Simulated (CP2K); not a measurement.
**Si2H5O (SMILES O[SiH][SiH3]): PM3**

Aim: the vertical electron affinity of Si2H5O at PM3, from 2 runs. 

The results are computed with CP2K 2026.2.

6 further runs of the same task are left out: 1 that didn't finish, 5 set aside as unsound or not needed.

### Step 1. The system as given

The species is Si2H5O (8 atoms), meant as a doublet with charge 0. As SMILES, `O[SiH][SiH3]`. The coordinates come from a PBE0-D4/def2-TZVP relaxation. This is one conformer, not always the lowest.

Bond lengths: O1–Si2 1.657 Å, Si2–Si3 2.344 Å, O1–H4 0.959 Å, Si2–H5 1.490 Å, Si3–H6 1.488 Å, Si3–H7 1.491 Å, Si3–H8 1.489 Å. Angles: O1–Si2–Si3 114.2°, O1–Si2–H5 104.7°, Si3–Si2–H5 113.1°, Si2–O1–H4 116.9°, Si2–Si3–H6 108.0°, Si2–Si3–H7 114.5°, Si2–Si3–H8 108.6°, H6–Si3–H7 108.9°, H6–Si3–H8 108.7°, H7–Si3–H8 108.0°.

### Step 2. The energy at PM3

The input, calc.inp:

```
&GLOBAL
 PROJECT_NAME calc
 RUN_TYPE ENERGY
 PRINT_LEVEL MEDIUM
&END GLOBAL

&FORCE_EVAL
 METHOD QS
 &DFT
  MULTIPLICITY 2
  LSD T
  &QS
   METHOD PM3
   EPS_DEFAULT 1.0E-10
   &SE
    &COULOMB
     CUTOFF [angstrom] 50
     RC_RANGE [angstrom] 0
    &END COULOMB
    &EXCHANGE
     CUTOFF [angstrom] 50
     RC_RANGE [angstrom] 0
    &END EXCHANGE
   &END SE
  &END QS
  &POISSON
   PERIODIC NONE
   POISSON_SOLVER ANALYTIC
  &END POISSON
  &SCF
   SCF_GUESS ATOMIC
   EPS_SCF 1.0E-07
   MAX_SCF 80
   ADDED_MOS 8
   &DIAGONALIZATION
    ALGORITHM STANDARD
   &END DIAGONALIZATION
   &MIXING
    METHOD DIRECT_P_MIXING
    ALPHA 0.4
   &END MIXING
  &END SCF
  &PRINT
   &MOMENTS
    PERIODIC F
    REFERENCE COM
    MAX_MOMENT 1
   &END MOMENTS
   &MO ON
    ENERGIES T
    OCCUPATION_NUMBERS T
    NDIGITS 6
    &EACH
     QS_SCF 0
    &END EACH
    ADD_LAST NUMERIC
   &END MO
   &HIRSHFELD OFF
   &END HIRSHFELD
  &END PRINT
 &END DFT
 &SUBSYS
  &CELL
   ABC 19.2 19.5 19.8
   PERIODIC NONE
  &END CELL
  &COORD
   SCALED T
   O    0.46273958   0.55781795   0.40439141
   Si   0.51583333   0.56784872   0.46964899
   Si   0.52748958   0.46999231   0.53745707
   H    0.41706771   0.54038205   0.41382576
   H    0.58293229   0.59083846   0.43937626
   H    0.57310417   0.48780769   0.59560859
   H    0.55716146   0.40916154   0.50205808
   H    0.45746875   0.45078718   0.56371970
  &END COORD
 &END SUBSYS
&END FORCE_EVAL
```

Command:

```console
$ OMP_NUM_THREADS=1 cp2k.psmp -i calc.inp > calc.out 2>&1
```

The log of the run:

```text
CP2K| version string:                                       CP2K version 2026.2
[...]
 GLOBAL| Method name                                                        CP2K
[...]
 GLOBAL| Run type                                                         ENERGY
[...]
 *** WARNING in qs_environment.F:2210 :: More added MOs requested than     ***
 *** available. The full set of unoccupied MOs will be used. Use           ***
 *** 'ADDED_MOS -1' to always use all available MOs and to get rid of this ***
[...]
                             - Atoms:                                          8
[...]
                             - Spherical basis functions:                     17
[...]
 Number of electrons:                                                         10
[...]
     1 P_Mix/Diag. 0.40E+00    0.0     0.38142040       -15.3308462464 -1.53E+01
[...]
    28 DIIS/Diag.  0.34E-07    0.0     0.00000009       -18.9339196599 -6.75E-14
  *** SCF run converged in    28 steps ***
  Core-core repulsion energy [eV]:                            699.05094707056924
  Core Hamiltonian energy [eV]:                              -793.56440267759388
  Two-electron integral energy [eV]:                         -841.40940033757829
  Electronic energy [eV]:                                   -1214.26910284638302
  Total energy [eV]:                                         -515.21815577581378
  Atomic reference energy [eV]:                               513.56521365234630
  Heat of formation [kcal/mol]:                               -38.11775392164390
[...]
 SE_DIPOLE| Moment [Debye]          0.79514555       0.25163775      -0.23115711
 SE_DIPOLE| Derivative [a.u.]       0.00000000       0.00000000       0.00000000
 ENERGY| Total FORCE_EVAL ( QS ) energy [hartree]            -18.933919659939580
[...]
```

Run time: 1.4 s. Hardware: 1 thread of Intel Xeon at 2.70GHz, shared host; peak memory 0.18 GiB.

### Step 3. The singlet anion at the same level

The input, mol.inp:

```
&GLOBAL
  PROJECT mol
  RUN_TYPE ENERGY
  PRINT_LEVEL MEDIUM
&END GLOBAL
&FORCE_EVAL
  METHOD Quickstep
  &DFT
    CHARGE -1
    MULTIPLICITY 1
    # Quickstep
    &QS
      METHOD PM3
      EPS_DEFAULT 1.0E-10
      &SE
        &COULOMB
          CUTOFF [angstrom] 50
          RC_RANGE [angstrom] 0
        &END COULOMB
        &EXCHANGE
          CUTOFF [angstrom] 50
          RC_RANGE [angstrom] 0
        &END EXCHANGE
      &END SE
    &END QS
    &POISSON
      PERIODIC NONE
      POISSON_SOLVER ANALYTIC
    &END POISSON
    &SCF
      SCF_GUESS ATOMIC
      EPS_SCF 1.0E-07
      MAX_SCF 80
      ADDED_MOS 8
      &DIAGONALIZATION
        ALGORITHM STANDARD
      &END DIAGONALIZATION
      &MIXING
        METHOD DIRECT_P_MIXING
        ALPHA 0.4
      &END MIXING
    &END SCF
    # extra output
    &PRINT
      &MOMENTS
        PERIODIC F
        REFERENCE COM
        MAX_MOMENT 1
      &END MOMENTS
      &MO ON
        ENERGIES T
        OCCUPATION_NUMBERS T
        NDIGITS 6
        &EACH
          QS_SCF 0
        &END EACH
        ADD_LAST NUMERIC
      &END MO
      &HIRSHFELD OFF
      &END HIRSHFELD
    &END PRINT
  &END DFT
  # atoms, cell and kinds
  &SUBSYS
    # vacuum box
    &CELL
      ABC [angstrom] 19.2 19.5 19.8
      PERIODIC NONE
    &END CELL
    &COORD
      SCALED T
      O    0.46273958   0.55781795   0.40439141
      Si   0.51583333   0.56784872   0.46964899
      Si   0.52748958   0.46999231   0.53745707
      H    0.41706771   0.54038205   0.41382576
      H    0.58293229   0.59083846   0.43937626
      H    0.57310417   0.48780769   0.59560859
      H    0.55716146   0.40916154   0.50205808
      H    0.45746875   0.45078718   0.56371970
    &END COORD
  &END SUBSYS
&END FORCE_EVAL
```

Command:

```console
$ OMP_NUM_THREADS=1 cp2k.psmp -i mol.inp > mol.out 2>&1
```

The log of the run:

```text
CP2K| version string:                                       CP2K version 2026.2
[...]
 GLOBAL| Method name                                                        CP2K
[...]
 GLOBAL| Run type                                                         ENERGY
[...]
 *** WARNING in qs_environment.F:2210 :: More added MOs requested than     ***
 *** available. The full set of unoccupied MOs will be used. Use           ***
 *** 'ADDED_MOS -1' to always use all available MOs and to get rid of this ***
[...]
                             - Atoms:                                          8
[...]
                             - Spherical basis functions:                     17
[...]
 Number of electrons:                                                         20
[...]
     1 P_Mix/Diag. 0.40E+00    0.0     0.76673793       -15.5449835210 -1.55E+01
[...]
    24 DIIS/Diag.  0.51E-07    0.0     0.00000005       -19.0000562897 -4.97E-14
  *** SCF run converged in    24 steps ***
  Core-core repulsion energy [eV]:                            699.05094707056924
  Core Hamiltonian energy [eV]:                              -817.14325110055472
  Two-electron integral energy [eV]:                         -797.85104193137113
  Electronic energy [eV]:                                   -1216.06877206624040
  Total energy [eV]:                                         -517.01782499567094
  Atomic reference energy [eV]:                               513.56521365234630
  Heat of formation [kcal/mol]:                               -79.61911533590239
[...]
 SE_DIPOLE| Moment [Debye]          0.90473932       2.98088320       1.02398214
 SE_DIPOLE| Derivative [a.u.]       0.00000000       0.00000000       0.00000000
 ENERGY| Total FORCE_EVAL ( QS ) energy [hartree]            -19.000056289717179
[...]
```

It took 1.3 s on 1 thread of Intel Xeon at 2.70GHz, shared host; peak memory 0.19 GiB.

### Step 4. Summary of results

Level: PM3.

| quantity | value |
| --- | --- |
| doublet Si2H5O: total energy | -18.93392 Eh |
| doublet Si2H5O: dipole moment | 0.87 D |
| doublet Si2H5O: HOMO energy (highest over α and β) | -7.64 eV |
| doublet Si2H5O: LUMO energy (lowest over α and β) | -1.73 eV |
| doublet Si2H5O: heat of formation | -38.1 kcal/mol |
| singlet anion: total energy | -19.00006 Eh |
| singlet anion: HOMO energy | -1.93 eV |
| singlet anion: LUMO energy | 3.80 eV |
| singlet anion: HOMO–LUMO gap | 5.73 eV |
| singlet anion: heat of formation | -79.6 kcal/mol |
| vertical electron affinity (to the singlet anion) | 1.800 eV |

At fixed nuclei the extra electron is bound by 1.80 eV (42 kcal/mol). A minimal valence basis can't be trusted even for the sign of an electron affinity.
